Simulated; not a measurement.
**H8OSi2: two geometries relaxed**

Aim: relax the geometries before and after the reaction (ligand exchange), and see whether they are two minima and how far apart in energy. Meant to form: Si1–Si7, H11–O2; to break: Si1–O2, H11–Si7. The start is a guess near the saddle point, from which both ends are pulled out.

All numbers below are computed with an electronic-structure code (RKS PBE-D4/def2-SVP).

### Step 1. The system as given

Bond lengths: Si1–O2 2.030 Å, O2–H3 1.010 Å, Si1–H4 1.460 Å, Si1–H5 1.459 Å, Si1–H6 1.459 Å, Si1–Si7 2.520 Å, Si7–H8 1.460 Å, Si7–H9 1.460 Å, Si7–H10 1.460 Å, Si7–H11 1.613 Å. Angles (14 of 21 angles, heavy atoms first): O2–Si1–Si7 71.6°, Si1–O2–H3 109.5°, O2–Si1–H4 109.5°, O2–Si1–H5 109.5°, O2–Si1–H6 109.5°, H4–Si1–Si7 67.2°, H5–Si1–Si7 176.6°, H6–Si1–Si7 72.8°, Si1–Si7–H8 109.5°, Si1–Si7–H9 109.5°, Si1–Si7–H10 109.5°, Si1–Si7–H11 61.8°, H4–Si1–H5 109.5°, H4–Si1–H6 109.5°.

Coordinates:

```xyz
11

Si    0.0000    0.0000    0.0000
O     0.0000    0.0000    2.0300
H    -0.9095   -0.2814    2.3671
H     1.3768    0.0000   -0.4862
H    -0.6877    1.1914   -0.4862
H    -0.6877   -1.1914   -0.4862
Si    1.3153   -1.9973    0.7946
H     0.4966   -3.1999    0.6724
H     2.5185   -2.1437   -0.0193
H     1.6939   -1.8070    2.1918
H     0.6714   -1.0196    1.9036
```

### Step 2. Pulling towards end A

Springs on the bonds that form and break draw the guess towards this end; the thresholds are loose.

The input, input.yaml:

```yaml
crystal:
  periodic: [false, false, false]
  atoms:
    - { symbol: Si, position_ang: [0.0, 0.0, 0.0] }
    - { symbol: O, position_ang: [0.0, 0.0, 2.03] }
    - { symbol: H, position_ang: [-0.9095, -0.2814, 2.3671] }
    - { symbol: H, position_ang: [1.3768, 0.0, -0.4862] }
    - { symbol: H, position_ang: [-0.6877, 1.1914, -0.4862] }
    - { symbol: H, position_ang: [-0.6877, -1.1914, -0.4862] }
    - { symbol: Si, position_ang: [1.3153, -1.9973, 0.7946] }
    - { symbol: H, position_ang: [0.4966, -3.1999, 0.6724] }
    - { symbol: H, position_ang: [2.5185, -2.1437, -0.0193] }
    - { symbol: H, position_ang: [1.6939, -1.807, 2.1918] }
    - { symbol: H, position_ang: [0.6714, -1.0196, 1.9036] }
basis:
  gaussian: { orbitals: def2-SVP }
hamiltonian:
  xc: pbe
  dispersion: d4
relax:
  f_tol: 0.15
  max_steps: 25
  restrain:
    - { distance: [0, 6], at: 3.42, k: 30.0 }
    - { distance: [10, 1], at: 2.21, k: 30.0 }
    - { distance: [0, 1], at: 1.68, k: 30.0 }
    - { distance: [10, 6], at: 1.46, k: 30.0 }
```

Launch:

```
$ dft run input.yaml --threads 2 --pin off --max-ram 3072MiB --backend cpu --events-out ev --progress --plain --runs-dir out
```

The log of the run, shortened:

```text
Warning: RAYON_NUM_THREADS=2 ignored (pool sized by the plan → 2); use --threads N
[...]
Functional definition: PBE
[...]
999 factors; their error is unknown
[...]
mean field -17910.85278519 eV, -658.2116994436 hartree, gradient 4.2e-5 eV, S^2 0.000000; 0 other end points of the search recorded, 0 dependent functions left out
[...]
reference -17910.85282154 eV, -658.2117007797 hartree; 22, 22 occupied and 68, 68 virtual orbitals, 999 factors
relax step   1: F+E_penalty+E_count = -17911.06391685 eV  Δ(F+E_penalty+E_count) = +0.000e0 eV  max|allowed force component| = 1.910e0 eV/Å  E_restraint = 28.82014430 eV  max|allowed force component, restraints' pulls added| = 2.536e1 eV/Å  Δτ_max = 0.0000 Å  (27 SCF iters, accepted)
[...]
relax step   3: F+E_penalty+E_count = -17911.50067357 eV  Δ(F+E_penalty+E_count) = -2.963e-1 eV  max|allowed force component| = 4.173e0 eV/Å  E_restraint = 3.81854272 eV  max|allowed force component, restraints' pulls added| = 8.337e0 eV/Å  Δτ_max = 0.1949 Å  (32 SCF iters, accepted)
[...]
relax step   5: F+E_penalty+E_count = -17913.49406908 eV  Δ(F+E_penalty+E_count) = -9.499e-1 eV  max|allowed force component| = 1.549e0 eV/Å  E_restraint = 0.05324202 eV  max|allowed force component, restraints' pulls added| = 1.654e0 eV/Å  Δτ_max = 0.1950 Å  (27 SCF iters, accepted)
[...]
  distance Si 0 - Si 6 = 3.4335 Å
  distance H 10 - O 1 = 2.2211 Å
  distance Si 0 - O 1 = 1.6822 Å
  distance H 10 - Si 6 = 1.4764 Å
999 factors; their error is unknown
[...]
mean field -17914.88306800 eV, -658.3598096053 hartree, gradient 2.3e-5 eV, S^2 0.000000; 1 other end points of the search recorded, 0 dependent functions left out
[...]
reference -17914.88310587 eV, -658.3598109966 hartree; 22, 22 occupied and 68, 68 virtual orbitals, 999 factors
Total energy: -17915.07259336 eV, -658.3667745335 hartree
Atom 0 at    -0.212037     0.310716    -0.005781 Å, force    -0.196230     0.161226    -0.141507 eV/Å
Atom 1 at    -0.545079     0.579732     1.621079 Å, force    -0.221297     0.373943     0.043875 eV/Å
Atom 2 at    -0.772797    -0.197263     2.155130 Å, force    -0.001105    -0.027743    -0.028777 eV/Å
Atom 3 at     1.256812     0.427234    -0.298477 Å, force     0.005457     0.043115    -0.022166 eV/Å
Atom 4 at    -0.934485     1.373423    -0.791263 Å, force     0.022113    -0.049949     0.029053 eV/Å
Atom 5 at    -0.689333    -1.053301    -0.444593 Å, force     0.009227     0.031193    -0.057852 eV/Å
Atom 6 at     1.532897    -2.369235     1.243916 Å, force     0.460669    -0.698938     0.021112 eV/Å
Atom 7 at     0.541226    -3.440704     0.890951 Å, force    -0.033383    -0.000473     0.003563 eV/Å
Atom 8 at     2.359647    -2.038411     0.037887 Å, force     0.007343     0.013564    -0.013509 eV/Å
Atom 9 at     2.430108    -2.872355     2.347831 Å, force    -0.036366     0.010242    -0.065471 eV/Å
Atom 10 at     0.820640    -1.168735     1.724920 Å, force    -0.016428     0.143820     0.231679 eV/Å
Dipole moment:    -0.048145    -0.241975     0.044843 e Å
```

It took 26 s on 2 threads of Intel Xeon Platinum 8259CL at 2.50GHz (Skylake/Cascade Lake), shared host; peak memory 0.14 GiB.

Relaxation path:

```tsv
step	energy from step 1 (eV)	largest force component (eV/Å)
1	0.0000	1.9101
2	-0.1405	3.3365
3	-0.4368	4.1727
4	-1.4803	2.6304
5	-2.4302	1.5489
6	-3.1096	1.3269
7	-3.5886	0.9066
8	-3.8549	0.4957
9	-3.9618	0.6261
10	-4.0086	0.6989
```

Step 1 is the start. Energies and forces in the table leave out the springs, which the log lists apart; the run stops on the force with the springs' pull added.

After: Bond lengths: Si1–O2 1.682 Å, O2–H3 0.970 Å, Si1–H4 1.502 Å, Si1–H5 1.506 Å, Si1–H6 1.510 Å, Si7–H8 1.502 Å, Si7–H9 1.499 Å, Si7–H10 1.509 Å, Si7–H11 1.476 Å. Angles: Si1–O2–H3 116.8°, O2–Si1–H4 111.7°, O2–Si1–H5 107.3°, O2–Si1–H6 111.3°, H4–Si1–H5 108.2°, H4–Si1–H6 108.8°, H5–Si1–H6 109.5°, H8–Si7–H9 109.4°, H8–Si7–H10 109.1°, H8–Si7–H11 109.8°, H9–Si7–H10 109.5°, H9–Si7–H11 110.4°, H10–Si7–H11 108.6°.

Pairs that crossed the distance rule for bonds on the way: moved apart Si1–Si7.

### Step 3. A restrained relaxation towards end B

Springs on the bonds that form and break draw the guess towards this end; the thresholds are loose.

input.yaml: that of step 2 with these lines changed.

```diff
@@ -23,5 +23,5 @@
   restrain:
-    - { distance: [0, 6], at: 3.42, k: 30.0 }
-    - { distance: [10, 1], at: 2.21, k: 30.0 }
-    - { distance: [0, 1], at: 1.68, k: 30.0 }
-    - { distance: [10, 6], at: 1.46, k: 30.0 }
+    - { distance: [0, 6], at: 2.22, k: 30.0 }
+    - { distance: [10, 1], at: 1.01, k: 30.0 }
+    - { distance: [0, 1], at: 2.88, k: 30.0 }
+    - { distance: [10, 6], at: 2.66, k: 30.0 }
```

Launch:

```
$ dft run input.yaml --threads 2 --pin off --max-ram 3072MiB --backend cpu --events-out ev --progress --plain --runs-dir out
```

The log of the run, shortened:

```text
Warning: RAYON_NUM_THREADS=2 ignored (pool sized by the plan → 2); use --threads N
[...]
[... 1 set-up line as earlier in the session ...]
[...]
999 factors; their error is unknown
[...]
mean field -17910.85278519 eV, -658.2116994436 hartree, gradient 4.2e-5 eV, S^2 0.000000; 0 other end points of the search recorded, 0 dependent functions left out
[...]
reference -17910.85282154 eV, -658.2117007797 hartree; 22, 22 occupied and 68, 68 virtual orbitals, 999 factors
relax step   1: F+E_penalty+E_count = -17911.06391685 eV  Δ(F+E_penalty+E_count) = +0.000e0 eV  max|allowed force component| = 1.910e0 eV/Å  E_restraint = 29.35297134 eV  max|allowed force component, restraints' pulls added| = 2.638e1 eV/Å  Δτ_max = 0.0000 Å  (27 SCF iters, accepted)
[...]
relax step   9: F+E_penalty+E_count = -17914.30376347 eV  Δ(F+E_penalty+E_count) = -4.039e-2 eV  max|allowed force component| = 1.474e0 eV/Å  E_restraint = 0.02911169 eV  max|allowed force component, restraints' pulls added| = 1.334e0 eV/Å  Δτ_max = 0.1931 Å  (25 SCF iters, accepted)
[...]
relax step  10: F+E_penalty+E_count = -17914.39176912 eV  Δ(F+E_penalty+E_count) = -8.801e-2 eV  max|allowed force component| = 1.372e0 eV/Å  E_restraint = 0.03013363 eV  max|allowed force component, restraints' pulls added| = 8.371e-1 eV/Å  Δτ_max = 0.1997 Å  (26 SCF iters, accepted)
  distance Si 0 - Si 6 = 2.2598 Å
  distance H 10 - O 1 = 1.0072 Å
  distance Si 0 - O 1 = 2.8990 Å
  distance H 10 - Si 6 = 2.6673 Å
[...]
999 factors; their error is unknown
mean field -17914.26907804 eV, -658.3372458903 hartree, gradient 1.4e-5 eV, S^2 0.000000; 0 other end points of the search recorded, 0 dependent functions left out
[...]
reference -17914.26911569 eV, -658.3372472737 hartree; 22, 22 occupied and 68, 68 virtual orbitals, 999 factors
```

### Step 4. More of the same log: pulled along the bonds that form and break, towards end B

Output, continued:

```text
relax step  11: F+E_penalty+E_count = -17914.46560918 eV  Δ(F+E_penalty+E_count) = -7.384e-2 eV  max|allowed force component| = 1.450e0 eV/Å  E_restraint = 0.03445264 eV  max|allowed force component, restraints' pulls added| = 1.367e0 eV/Å  Δτ_max = 0.1932 Å  (26 SCF iters, accepted)
  distance Si 0 - Si 6 = 2.2577 Å
  distance H 10 - O 1 = 1.0176 Å
  distance Si 0 - O 1 = 2.9079 Å
  distance H 10 - Si 6 = 2.6664 Å
these checks for a lower state are left out or cut short: starts, cluster_reference, orbital_swaps, neighbouring_geometries, increment
999 factors; their error is unknown
mean field evaluation 96: about -17914.3007 eV, gradient 1.3e-5 eV
mean field -17914.30070681 eV, -658.3384082260 hartree, gradient 1.3e-5 eV, S^2 0.000000; 0 other end points of the search recorded, 0 dependent functions left out
the calculation of the forces begins
reference -17914.30074468 eV, -658.3384096178 hartree; 22, 22 occupied and 68, 68 virtual orbitals, 999 factors
relax step  12: F+E_penalty+E_count = -17914.49848813 eV  Δ(F+E_penalty+E_count) = -3.288e-2 eV  max|allowed force component| = 1.653e0 eV/Å  E_restraint = 0.02845551 eV  max|allowed force component, restraints' pulls added| = 1.914e0 eV/Å  Δτ_max = 0.1953 Å  (26 SCF iters, accepted)
  distance Si 0 - Si 6 = 2.2580 Å
  distance H 10 - O 1 = 1.0234 Å
  distance Si 0 - O 1 = 2.8940 Å
  distance H 10 - Si 6 = 2.6687 Å
these checks for a lower state are left out or cut short: starts, cluster_reference, orbital_swaps, neighbouring_geometries, increment
999 factors; their error is unknown
mean field -17914.39310421 eV, -658.3418037680 hartree, gradient 8.0e-6 eV, S^2 0.000000; 0 other end points of the search recorded, 0 dependent functions left out
the calculation of the forces begins
reference -17914.39314203 eV, -658.3418051576 hartree; 22, 22 occupied and 68, 68 virtual orbitals, 999 factors
relax step  13: F+E_penalty+E_count = -17914.59152799 eV  Δ(F+E_penalty+E_count) = -9.304e-2 eV  max|allowed force component| = 1.006e0 eV/Å  E_restraint = 0.02409883 eV  max|allowed force component, restraints' pulls added| = 7.920e-1 eV/Å  Δτ_max = 0.1980 Å  (27 SCF iters, accepted)
  distance Si 0 - Si 6 = 2.2580 Å
  distance H 10 - O 1 = 1.0043 Å
  distance Si 0 - O 1 = 2.8897 Å
  distance H 10 - Si 6 = 2.6659 Å
these checks for a lower state are left out or cut short: starts, cluster_reference, orbital_swaps, neighbouring_geometries, increment
999 factors; their error is unknown
mean field -17914.45761787 eV, -658.3441746013 hartree, gradient 6.9e-6 eV, S^2 0.000000; 0 other end points of the search recorded, 0 dependent functions left out
the calculation of the forces begins
reference -17914.45765493 eV, -658.3441759633 hartree; 22, 22 occupied and 68, 68 virtual orbitals, 999 factors
relax step  14: F+E_penalty+E_count = -17914.65660889 eV  Δ(F+E_penalty+E_count) = -6.508e-2 eV  max|allowed force component| = 9.304e-1 eV/Å  E_restraint = 0.02554662 eV  max|allowed force component, restraints' pulls added| = 3.224e-1 eV/Å  Δτ_max = 0.1998 Å  (26 SCF iters, accepted)
  distance Si 0 - Si 6 = 2.2580 Å
  distance H 10 - O 1 = 0.9962 Å
  distance Si 0 - O 1 = 2.8868 Å
  distance H 10 - Si 6 = 2.6648 Å
these checks for a lower state are left out or cut short: starts, cluster_reference, orbital_swaps, neighbouring_geometries, increment
999 factors; their error is unknown
mean field -17914.50498395 eV, -658.3459152725 hartree, gradient 5.9e-6 eV, S^2 0.000000; 0 other end points of the search recorded, 0 dependent functions left out
the calculation of the forces begins
reference -17914.50502068 eV, -658.3459166224 hartree; 22, 22 occupied and 68, 68 virtual orbitals, 999 factors
relax step  15: F+E_penalty+E_count = -17914.70453253 eV  Δ(F+E_penalty+E_count) = -4.792e-2 eV  max|allowed force component| = 8.782e-1 eV/Å  E_restraint = 0.02846236 eV  max|allowed force component, restraints' pulls added| = 9.780e-2 eV/Å  Δτ_max = 0.1979 Å  (26 SCF iters, accepted)
  distance Si 0 - Si 6 = 2.2588 Å
  distance H 10 - O 1 = 0.9910 Å
  distance Si 0 - O 1 = 2.8838 Å
  distance H 10 - Si 6 = 2.6641 Å
these checks for a lower state are left out or cut short: starts, cluster_reference, orbital_swaps, neighbouring_geometries, increment
999 factors; their error is unknown
mean field -17914.50768961 eV, -658.3460147037 hartree, gradient 9.9e-6 eV, S^2 0.000000; 0 other end points of the search recorded, 0 dependent functions left out
the calculation of the forces begins
reference -17914.50772640 eV, -658.3460160558 hartree; 22, 22 occupied and 68, 68 virtual orbitals, 999 factors
relax step  16: F+E_penalty+E_count = -17914.70785149 eV  Δ(F+E_penalty+E_count) = -3.319e-3 eV  max|allowed force component| = 9.770e-1 eV/Å  E_restraint = 0.02921998 eV  max|allowed force component, restraints' pulls added| = 9.605e-1 eV/Å  Δτ_max = 0.1950 Å  (26 SCF iters, accepted)
  distance Si 0 - Si 6 = 2.2590 Å
  distance H 10 - O 1 = 0.9907 Å
  distance Si 0 - O 1 = 2.8840 Å
  distance H 10 - Si 6 = 2.6658 Å
these checks for a lower state are left out or cut short: starts, cluster_reference, orbital_swaps, neighbouring_geometries, increment
999 factors; their error is unknown
mean field evaluation 128: about -17914.5318 eV, gradient 1.4e-1 eV
mean field -17914.53187151 eV, -658.3469033723 hartree, gradient 1.8e-5 eV, S^2 0.000000; 0 other end points of the search recorded, 0 dependent functions left out
the calculation of the forces begins
reference -17914.53190809 eV, -658.3469047164 hartree; 22, 22 occupied and 68, 68 virtual orbitals, 999 factors
relax step  17: F+E_penalty+E_count = -17914.73232413 eV  Δ(F+E_penalty+E_count) = -2.447e-2 eV  max|allowed force component| = 8.941e-1 eV/Å  E_restraint = 0.02898262 eV  max|allowed force component, restraints' pulls added| = 3.667e-2 eV/Å  Δτ_max = 0.1051 Å  (26 SCF iters, accepted)
  distance Si 0 - Si 6 = 2.2590 Å
  distance H 10 - O 1 = 0.9902 Å
  distance Si 0 - O 1 = 2.8807 Å
  distance H 10 - Si 6 = 2.6639 Å
999 factors; their error is unknown
mean field -17914.53187151 eV, -658.3469033723 hartree, gradient 1.8e-5 eV, S^2 0.000000; 1 other end points of the search recorded, 0 dependent functions left out
the calculation of the forces begins
reference -17914.53190809 eV, -658.3469047164 hartree; 22, 22 occupied and 68, 68 virtual orbitals, 999 factors
Total energy: -17914.73236071 eV, -658.3542712143 hartree
Atom 0 at     0.408257    -0.238944    -0.469808 Å, force    -0.490072     0.809285    -0.690944 eV/Å
Atom 1 at    -0.693586    -0.390504     2.187564 Å, force     0.483439     0.008251     0.345527 eV/Å
Atom 2 at    -1.103543    -1.247193     2.412594 Å, force    -0.013330    -0.018622    -0.000593 eV/Å
Atom 3 at     1.065438    -0.181242    -1.829332 Å, force     0.016818    -0.000937    -0.015613 eV/Å
Atom 4 at     0.554066     1.122926     0.143040 Å, force     0.018705     0.036670     0.008517 eV/Å
Atom 5 at    -1.041157    -0.549466    -0.704708 Å, force    -0.033586    -0.019147     0.007542 eV/Å
Atom 6 at     1.412364    -1.831329     0.778935 Å, force     0.573230    -0.894114     0.533075 eV/Å
Atom 7 at     0.455511    -2.923147     1.188717 Å, force     0.008506    -0.010529    -0.003940 eV/Å
Atom 8 at     2.548332    -2.508851     0.051948 Å, force     0.005332    -0.000282     0.010080 eV/Å
Atom 9 at     2.014095    -1.268382     2.048577 Å, force    -0.005404     0.007018    -0.007371 eV/Å
Atom 10 at     0.167823    -0.432767     2.674071 Å, force    -0.563639     0.082406    -0.186280 eV/Å
Dipole moment:    -0.055073    -0.192406     0.372999 e Å
```

Wall time 43 s (2 threads of Intel Xeon Platinum 8259CL at 2.50GHz (Skylake/Cascade Lake), shared host); peak memory 0.14 GiB.

Relaxation path:

```tsv
step	energy from step 1 (eV)	largest force component (eV/Å)
1	0.0000	1.9101
2	-0.3697	2.4435
3	-0.3804	4.2988
4	-0.7246	4.6189
5	-1.7474	3.4258
6	-2.5943	1.3500
7	-3.0170	1.1068
8	-3.1995	1.3809
9	-3.2398	1.4740
10	-3.3279	1.3721
11	-3.4017	1.4502
12	-3.4346	1.6527
13	-3.5276	1.0061
14	-3.5927	0.9304
15	-3.6406	0.8782
16	-3.6439	0.9770
17	-3.6684	0.8941
```

Step 1 is the start. Energies and forces in the table leave out the springs, which the log lists apart; the run stops on the force with the springs' pull added.

After: Bond lengths: O2–H3 0.976 Å, Si1–H4 1.511 Å, Si1–H5 1.501 Å, Si1–H6 1.501 Å, Si1–Si7 2.259 Å, Si7–H8 1.508 Å, Si7–H9 1.509 Å, Si7–H10 1.514 Å, O2–H11 0.990 Å. Angles: H3–O2–H11 102.4°, H4–Si1–H5 106.9°, H4–Si1–H6 106.7°, H4–Si1–Si7 109.3°, H5–Si1–H6 110.2°, H5–Si1–Si7 111.8°, H6–Si1–Si7 111.7°, Si1–Si7–H8 112.2°, Si1–Si7–H9 112.6°, Si1–Si7–H10 112.2°, H8–Si7–H9 106.5°, H8–Si7–H10 107.1°, H9–Si7–H10 105.8°.

Pairs that crossed the distance rule for bonds on the way: came closer O2–H11; moved apart Si1–O2, Si7–H11.

### Step 5. End point B

It starts where the restrained run ended.

The input, input.yaml:

```yaml
crystal:
  periodic: [false, false, false]
  atoms:
    - { symbol: Si, position_ang: [0.408257, -0.238944, -0.469808] }
    - { symbol: O, position_ang: [-0.693586, -0.390504, 2.187564] }
    - { symbol: H, position_ang: [-1.103543, -1.247193, 2.412594] }
    - { symbol: H, position_ang: [1.065438, -0.181242, -1.829332] }
    - { symbol: H, position_ang: [0.554066, 1.122926, 0.14304] }
    - { symbol: H, position_ang: [-1.041157, -0.549466, -0.704708] }
    - { symbol: Si, position_ang: [1.412364, -1.831329, 0.778935] }
    - { symbol: H, position_ang: [0.455511, -2.923147, 1.188717] }
    - { symbol: H, position_ang: [2.548332, -2.508851, 0.051948] }
    - { symbol: H, position_ang: [2.014095, -1.268382, 2.048577] }
    - { symbol: H, position_ang: [0.167823, -0.432767, 2.674071] }
basis:
  gaussian: { orbitals: def2-SVP }
hamiltonian:
  xc: pbe
  dispersion: d4
relax:
  f_tol: 0.03
  max_steps: 50
```

Launch:

```
$ dft run input.yaml --threads 2 --pin off --max-ram 3072MiB --backend cpu --events-out ev --progress --plain --runs-dir out
```

The log of the run, shortened:

```text
Warning: RAYON_NUM_THREADS=2 ignored (pool sized by the plan → 2); use --threads N
[...]
[... 1 set-up line as earlier in the session ...]
[...]
999 factors; their error is unknown
[...]
mean field -17914.53184501 eV, -658.3469023983 hartree, gradient 6.8e-5 eV, S^2 0.000000; 0 other end points of the search recorded, 0 dependent functions left out
[...]
reference -17914.53188222 eV, -658.3469037656 hartree; 22, 22 occupied and 68, 68 virtual orbitals, 999 factors
relax step   1: F+E_penalty+E_count = -17914.73229763 eV  Δ(F+E_penalty+E_count) = +0.000e0 eV  max|allowed force component| = 8.942e-1 eV/Å  Δτ_max = 0.0000 Å  (24 SCF iters, accepted)
[...]
relax step   7: F+E_penalty+E_count = -17914.81623304 eV  Δ(F+E_penalty+E_count) = -4.372e-5 eV  max|allowed force component| = 5.926e-2 eV/Å  Δτ_max = 0.0331 Å  (28 SCF iters, accepted)
[...]
Atom 1 at    -0.744530    -0.393131     2.214472 Å, force     0.001014    -0.001667     0.001012 eV/Å
Atom 2 at    -1.078565    -1.293146     2.389641 Å, force     0.000043     0.000262    -0.000178 eV/Å
Atom 3 at     1.040728    -0.170168    -1.888447 Å, force     0.000323     0.000496     0.000108 eV/Å
Atom 4 at     0.600505     1.142291     0.106513 Å, force    -0.000150    -0.000184     0.000170 eV/Å
Atom 5 at    -1.044884    -0.515676    -0.694606 Å, force    -0.000640    -0.000074    -0.000304 eV/Å
Atom 6 at     1.473503    -1.882702     0.766619 Å, force    -0.000484     0.000057     0.000486 eV/Å
Atom 7 at     0.499595    -2.950321     1.200294 Å, force    -0.000167     0.000376     0.000388 eV/Å
Atom 8 at     2.567316    -2.580442    -0.002997 Å, force    -0.000046    -0.000661    -0.000611 eV/Å
Atom 9 at     2.114059    -1.310582     2.007081 Å, force     0.000252     0.000472    -0.000321 eV/Å
Atom 10 at    -0.055869    -0.281390     2.896801 Å, force    -0.001047     0.000968    -0.000600 eV/Å
Dipole moment:    -0.070312    -0.147013     0.432865 e Å
```

Wall time 22 s (2 threads of Intel Xeon Platinum 8259CL at 2.50GHz (Skylake/Cascade Lake), shared host); peak memory 0.14 GiB.

Relaxation path:

```tsv
step	energy from step 1 (eV)	largest force component (eV/Å)
1	0.0000	0.8942
2	-0.0705	0.5467
3x	-0.0693	0.7646
4	-0.0799	0.1742
5	-0.0838	0.0148
6	-0.0839	0.0216
7	-0.0839	0.0593
8	-0.0840	0.0017
```

Step 1 is the start. 1 step was tried and not accepted (3; marked x where the table lists them).

After: Bond lengths: O2–H3 0.976 Å, Si1–H4 1.511 Å, Si1–H5 1.502 Å, Si1–H6 1.502 Å, Si1–Si7 2.355 Å, Si7–H8 1.509 Å, Si7–H9 1.509 Å, Si7–H10 1.509 Å, O2–H11 0.976 Å. Angles: H3–O2–H11 102.8°, H4–Si1–H5 107.4°, H4–Si1–H6 107.4°, H4–Si1–Si7 109.2°, H5–Si1–H6 110.5°, H5–Si1–Si7 111.1°, H6–Si1–Si7 111.1°, Si1–Si7–H8 111.6°, Si1–Si7–H9 112.1°, Si1–Si7–H10 111.7°, H8–Si7–H9 106.7°, H8–Si7–H10 107.8°, H9–Si7–H10 106.7°.

[end of part 1 of 2]
